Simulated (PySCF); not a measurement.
**HNO (nitroxyl) at B2PLYP/def2-TZVPPD**

What is the energy change on altering one bond length of HNO (nitroxyl) at B2PLYP/def2-TZVPPD? The job is set up through a Python script.

The calculation is run with PySCF 2.14.0.

5 further runs of the same task are left out: 5 set aside as unsound or not needed. Runs told in other sessions of the task aren't counted.

## Step 1: The system as given

The species is HNO (3 atoms), meant as a singlet with charge 0. SMILES: `N=O`. The coordinates come from a GFN2-xTB relaxation.

Bond lengths: N1–O2 1.201 Å, N1–H3 1.062 Å. Angles: O2–N1–H3 112.4°.

## Step 2: A single-point energy at B2PLYP/def2-TZVPPD

The input, input.py:

```python
from pyscf import gto, dft, mp

mol = gto.M(
    atom=[
    ('N', (-0.275940, 0.297220, -0.114780)),
    ('O', (0.768580, 0.418030, 0.466150)),
    ('H', (-0.492640, -0.715240, -0.351380)),
],
    basis='def2-tzvppd',
    max_memory=1860,
    verbose=4,
)

mf = dft.RKS(mol, xc='0.53*HF + 0.47*B88, 0.73*LYP')
mf.conv_tol = 1e-10
mf.grids.level = 5
mf.kernel()
if not mf.converged:
    mf = mf.newton().run(mf.mo_coeff, mf.mo_occ)

pt = mp.MP2(mf, frozen=2).run()
energy = mf.e_tot + 0.27 * pt.e_corr
print('PT2 part  %.8f' % (0.27 * pt.e_corr))
print(f'total energy: {energy:.8f} hartree')
```

On the command line:

```console
OMP_NUM_THREADS=1 python input.py
```

The program printed:

```text
PySCF version 2.14.0

[INPUT] num. atoms = 3
[INPUT] num. electrons = 16
[INPUT] charge = 0
[INPUT] spin (= nelec alpha-beta = 2S) = 0
[INPUT] symmetry False subgroup None
[INPUT] Mole.unit = angstrom
[INPUT] Symbol           X                Y                Z      unit          X                Y                Z       unit  Magmom
[INPUT]  1 N     -0.275940000000   0.297220000000  -0.114780000000 AA   -0.521451026812   0.561664398743  -0.216902764578 Bohr   0.0
[INPUT]  2 O      0.768580000000   0.418030000000   0.466150000000 AA    1.452405704818   0.789962211852   0.880895832966 Bohr   0.0
[INPUT]  3 H     -0.492640000000  -0.715240000000  -0.351380000000 AA   -0.930954678006  -1.351607713334  -0.664011965650 Bohr   0.0

nuclear repulsion = 30.4051266832744
number of shells = 34
number of NR pGTOs = 126
number of NR cGTOs = 94
basis = def2-tzvppd
ecp = {}

[... 55 lines left out ...]
converged SCF energy = -130.299820331483
[... 1 line left out ...]
******** <class 'pyscf.mp.mp2.RMP2'> ********
nocc = 6, nmo = 92
frozen orbitals 2
E(RMP2) = -130.835717841996  E_corr = -0.535897510513675
E(SCS-RMP2) = -130.826788305541  E_corr = -0.526967974058367
E_corr(same-spin) = -0.133971967566972
E_corr(oppo-spin) = -0.401925542946703
PT2 part  -0.14469233
total energy: -130.44451266 hartree
```

It took 7.8 s on 1 thread of Arm Neoverse V1, shared host; peak memory 0.44 GiB.

## Step 3: The distorted shape at the same level

The input, input.py:

```python
from pyscf import gto, dft, mp

molecule = gto.M(
    atom=[
    ('N', (-0.210931, 0.600954, -0.043801)),
    ('O', (0.833589, 0.721764, 0.537129)),
    ('H', (-0.492640, -0.715240, -0.351380)),
],
    max_memory=1860,
    verbose=3,
    charge=0,
    basis='def2-tzvppd',
)

mf = dft.RKS(molecule)
mf.xc = '0.53*HF + 0.47*B88, 0.73*LYP'
mf.grids.level = 5
mf.conv_tol = 1e-10
mf.kernel()
if not mf.converged:
    mf = mf.newton().run(mf.mo_coeff, mf.mo_occ)

pt = mp.MP2(mf, frozen=2).run()
energy = mf.e_tot + 0.27 * pt.e_corr
print('PT2 part  %.8f' % (0.27 * pt.e_corr))
print('E(%s) = %.9f' % ('B2PLYP', energy))
```

On the command line:

```console
OMP_NUM_THREADS=1 python input.py
```

The program printed:

```text
converged SCF energy = -130.264513241512
E(RMP2) = -130.829134135503  E_corr = -0.564620893990472
E(SCS-RMP2) = -130.819928523599  E_corr = -0.555415282086894
PT2 part  -0.15244764
E(B2PLYP) = -130.416960883
```

Run time: 8.4 s. Hardware: 1 thread of Arm Neoverse V1, shared host; peak memory 0.44 GiB.

## Step 4: Summary of results

Level: B2PLYP/def2-TZVPPD, 2 core orbitals frozen.

| quantity | value |
| --- | --- |
| first shape: total energy | -130.44451 Eh |
| first shape: dipole moment (SCF part) | 1.83 D |
| first shape: HOMO energy (SCF part's orbitals) | -8.84 eV |
| first shape: LUMO energy (SCF part's orbitals) | -1.05 eV |
| first shape: HOMO–LUMO gap (SCF part's orbitals) | 7.78 eV |
| distorted shape: total energy | -130.41696 Eh |
| distorted shape: dipole moment (SCF part) | 1.11 D |
| distorted shape: HOMO energy (SCF part's orbitals) | -8.70 eV |
| distorted shape: LUMO energy (SCF part's orbitals) | -1.24 eV |
| distorted shape: HOMO–LUMO gap (SCF part's orbitals) | 7.46 eV |
| energy change with the N1–H3 bond stretched from 1.062 to 1.381 Å | 0.750 eV |

With the N1–H3 bond stretched from 1.062 to 1.381 Å the energy rises by 0.75 eV (17.3 kcal/mol). The first shape isn't relaxed at this level, so the change isn't measured from a minimum. Mulliken charges (first shape) run from -0.23 on O2 to +0.17 on H3; in a basis this large or diffuse they mean little. Mulliken charges (distorted shape) run from -0.20 on O2 to +0.11 on H3; in a basis this large or diffuse they mean little.
